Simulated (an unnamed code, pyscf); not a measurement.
H₃Si–P=PH → P≡P + silane (SiH₄), an elimination on the singlet surface: P–Si, H–P broken, H–Si formed. PySCF, gas phase, ωB97X-D3(BJ)/def2-SVP geometries. Wave-function energies: unnamed code, frozen core, RHF or UHF references. In kcal/mol, from the reactant's lowest minimum found.

```
level                   barrier  reaction energy
----------------------  -------  ---------------
B3LYP-D3(BJ)/def2-TZVP    48.38            +9.61
ωB97M-D3(BJ)/def2-TZVP    48.61            +8.00
CCSD(T)/cc-pV(D+d)Z       49.98            -0.18
CCSDT(Q)/cc-pV(D+d)Z        [?]              [?]
CCSD(T)/cc-pV(T+d)Z       49.07            +5.06
CCSD(T)/cc-pV(Q+d)Z         [?]            +6.37
```

### Question
Some entries are withheld; supply them.

### Answer

- CCSDT(Q)/cc-pV(D+d)Z, barrier: 49.70
- CCSDT(Q)/cc-pV(D+d)Z, reaction energy: -0.16
- CCSD(T)/cc-pV(Q+d)Z, barrier: 49.35

In cc-pV(D+d)Z, going from CCSD(T) to CCSDT(Q) shifts the barrier by -0.28 and the reaction energy by +0.02 kcal/mol. With HF in the quadruple-zeta basis and the correlation energy extrapolated as X⁻³ from X = 3, 4, CCSD(T) gives 49.37 and +7.39; adding the double-zeta shift gives ΔE‡ = 49.10 and ΔE = +7.41 kcal/mol, without core correlation, relativity or geometry relaxation at these levels. H₃Si–P=PH lies 14.48 kcal/mol over its isomer cyclic H₄P₂Si (SMILES [SiH2]1PP1), and others may lie lower still (electronic energy, ωB97M-D3(BJ)). This is the saddle that the search found; another between the same sides may lie lower.
